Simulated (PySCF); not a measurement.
Compound: 2,2-chlorofluoropropane, C3H6ClF.
Cartesian coordinates in Å at the PBE0-D3(BJ)/def2-SVP level; atoms count from 1:
```
atom  x, y, z in Å
C1     0.921    0.639   -0.673
C2    -0.400    0.337   -0.009
C3    -0.506   -1.036    0.607
F4    -1.392    0.474   -0.937
Cl5   -0.701    1.575    1.275
H6     1.094   -0.088   -1.481
H7     1.743    0.578    0.052
H8     0.897    1.650   -1.103
H9     0.254   -1.172    1.387
H10   -0.360   -1.796   -0.176
H11   -1.502   -1.166    1.050
```

Computed, not measured: core-valence-separated Tamm–Dancoff BHandHLYP/aug-pcX-1 (pcseg-1 on H, def2-SVPD on Cl) in PySCF, non-relativistic, gas phase, PBE0-D3(BJ)/def2-SVP geometry. Absolute energies from this functional tend to lie a few eV below measured edges; no shift was applied.

(1) What does the F 1s absorption edge look like?

(2) Give energies, oscillator strengths and core holes at the C K edge.

Answers

(1) 
```json
{"E (eV)": "685.96", "f": "0.0372", "core hole on": "F4", "main final orbital": "LUMO+17 (40 %)"}
{"E (eV)": "686.77", "f": "0.0038", "core hole on": "F4", "main final orbital": "LUMO+2 (56 %)"}
{"E (eV)": "687.22", "f": "0.0061", "core hole on": "F4", "main final orbital": "LUMO (34 %)"}
{"E (eV)": "687.87", "f": "0.0029", "core hole on": "F4", "main final orbital": "LUMO+1 (82 %)"}
{"E (eV)": "688.04", "f": "0.0023", "core hole on": "F4", "main final orbital": "LUMO (38 %)"}
{"E (eV)": "688.28", "f": "0.0015", "core hole on": "F4", "main final orbital": "LUMO+3 (34 %)"}
```

The first line with a tenth or more of the strongest one's intensity is at 685.96 eV (f = 0.037), with the hole on F4 (alkyl fluorine). It is also the strongest listed.

(2) 
| E (eV) | f | core hole on | main final orbital |
| --- | --- | --- | --- |
| 285.84 | 0.0291 | C1/C3 | LUMO (2 roots, f summed) |
| 286.10 | 0.0323 | C1/C3 | LUMO+2 (2 roots, f summed) |
| 286.59 | 0.0624 | C1/C3 | LUMO+4 (2 roots, f summed) |
| 286.85 | 0.0764 | C2 | LUMO+2 (49 %) |
| 286.94 | 0.0349 | C1/C3 | spread (2 roots, f summed) |
| 287.53 | 0.0104 | C1/C3 | spread (2 roots, f summed) |
| 287.67 | 0.0072 | C1/C3 | spread (2 roots, f summed) |
| 288.17 | 0.0072 | C1/C3 | LUMO+4 (2 roots, f summed) |

The first line with a tenth or more of the strongest one's intensity is at 285.84 eV (f = 0.029, sum of 2), with the hole on C1/C3 (methyl carbon). The strongest listed is at 286.85 eV (f = 0.076; C2).

Roots within 0.03 eV whose holes lie on the same, on equivalent or on shared atoms are summed into one line, and the highest roots are left out, as the search may have cut off their partners. Final orbitals are the ground state's empty Kohn–Sham orbitals.

Task: What are the wavelength and the wavenumber of the 685.96 eV line?

Result: λ = 12398.42 eV Å/685.96 eV = 18.075 Å; 5.5326 × 10⁶ cm⁻¹.

The list ends where the root search ended, not at a threshold.

Rough CPU time on one thread of a shared machine: about 19 s.

Run time: the PySCF run behind this (11 atoms in its input) took 19 s (wall time) on one thread (processor not recorded).
